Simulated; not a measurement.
Input file for the program: R-RI-MP2/aug-cc-pVTZ on CH4O (SMILES CO) with ghost functions. Files ending in .json are basis or fitting sets from the Basis Set Exchange.

Input:
```yaml
crystal:
  periodic: [false, false, false]
  atoms:
    - {symbol: C, position_ang: [-0.09153591, 0.14581880, 4.04513600]}
    - {symbol: O, position_ang: [0.12911533, -0.77205980, 2.98052118]}
    - {symbol: H, position_ang: [-1.03466441, -0.05043626, 4.56530851]}
    - {symbol: H, position_ang: [-0.14253080, 1.13539493, 3.59503616]}
    - {symbol: H, position_ang: [0.72749095, 0.13267799, 4.77146490]}
    - {symbol: H, position_ang: [0.16844426, -1.66660933, 3.33187375]}
basis:
  gaussian:
    orbitals: aug-cc-pVTZ
    fitting: {mean_field: def2-universal-JKFIT, correlation: aug-cc-pVTZ-RIFIT.json}
    ghost_atoms:
      - {symbol: O, position_ang: [0.09206067, -1.04048031, -0.02434827]}
      - {symbol: C, position_ang: [-0.03155531, 0.03655820, 0.38639047]}
      - {symbol: O, position_ang: [-0.15904639, 1.13147955, 0.74846678]}
magnetization: {spin_polarized: false}
correlation: {method: mp2, electrons: outside_noble_gas}
scf: {lower_state_search: off}
```

The head of its log:

```
WARN dft: RAYON_NUM_THREADS=1 ignored (pool sized by the plan → 1); use --threads N
Functional definition: HF
these checks for a lower state are left out or cut short: stability, starts, cluster_reference, orbital_swaps, neighbouring_geometries, increment
integrals: 0.36 GiB planned
453 factors; integrals over basis functions are off by at most 9.3e-1 eV
mean field: 0.60 GiB planned
mean field evaluation 1: about -3129.8728 eV, gradient 3.1e1 eV
mean field evaluation 2: about -3131.2750 eV, gradient 1.8e1 eV
mean field evaluation 4: about -3131.8122 eV, gradient 6.6e-1 eV
mean field -3131.81348329 eV, -115.0920226916 hartree, gradient 1.4e-6 eV, S^2 0.000000; 0 other end points of the search recorded, 0 dependent functions left out
2 core orbitals not correlated
714 factors; their error is unknown
reference -3131.81348329 eV, -115.0920226916 hartree; 7, 7 occupied and 313, 313 virtual orbitals, 714 factors
```

Question: What total energy does the run end on?

Answer: -115.5291 hartree.
